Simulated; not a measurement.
Job for the program: U-CCSD(T)/cc-pVDZ on CH3F (SMILES CF), a point of a bond scan (R = 1.250 Å).

Input:
```yaml
crystal:
  periodic: [false, false, false]
  atoms:
    - {symbol: C, position_ang: [-0.62647795, 0.09105665, 0.06073865]}
    - {symbol: F, position_ang: [0.60519932, -0.08796386, -0.05867563]}
    - {symbol: H, position_ang: [-0.90565264, -0.06687285, 1.10338236]}
    - {symbol: H, position_ang: [-0.86462950, 1.11200549, -0.24081309]}
    - {symbol: H, position_ang: [-1.14932132, -0.62077725, -0.57950621]}
basis:
  gaussian:
    orbitals: cc-pVDZ
correlation: {method: ccsd_t, electrons: outside_noble_gas}
scf: {omitted_lower_state_checks: [cluster_reference]}
magnetization: {spin_polarized: true, initial_magnetization: 0}
```

It printed:

```
Functional definition: HF
[...]
these checks for a lower state are left out or cut short: cluster_reference
integrals: 0.02 GiB planned
386 factors; integrals over basis functions are off by at most 1.1e-3 eV
mean field: 0.08 GiB planned
mean field evaluation 1: about -3782.4537 eV, gradient 1.3e1 eV
mean field evaluation 2: about -3782.5379 eV, gradient 1.3e1 eV
mean field evaluation 4: about -3783.2426 eV, gradient 1.5e0 eV
mean field evaluation 8: about -3783.2527 eV, gradient 8.0e-5 eV
mean field -3783.25271168 eV, -139.0319727734 hartree, gradient 2.4e-6 eV, S^2 0.000000; 0 other end points of the search recorded, 0 dependent functions left out
2 core orbitals not correlated
reference -3783.25271168 eV, -139.0319727734 hartree; 7, 7 occupied and 34, 34 virtual orbitals, 386 factors
second order -8.97095691 eV of doubles, -0.00000000 eV of singles
coupled cluster: 0.10 GiB planned
cycle   1  -9.33453073 eV  change   -3.6e-1 eV  update   5.3e-2
cycle   2  -9.52953941 eV  change   -2.0e-1 eV  update   1.5e-2
cycle   3  -9.56930396 eV  change   -4.0e-2 eV  update   6.3e-3
cycle   4  -9.56884490 eV  change    4.6e-4 eV  update   1.2e-3
cycle   5  -9.56868655 eV  change    1.6e-4 eV  update   4.0e-4
cycle   6  -9.56871291 eV  change   -2.6e-5 eV  update   1.0e-4
cycle   7  -9.56869225 eV  change    2.1e-5 eV  update   3.0e-5
cycle   8  -9.56868911 eV  change    3.1e-6 eV  update   8.2e-6
perturbative correction -0.16247005 eV, -0.0059706642 hartree
Total energy: -3792.98387084 eV, -139.3895862766 hartree
Checks for a lower state left out: cluster_reference
```

Self-consistency was reached.

Cost: around 2.4 core-seconds (rough).
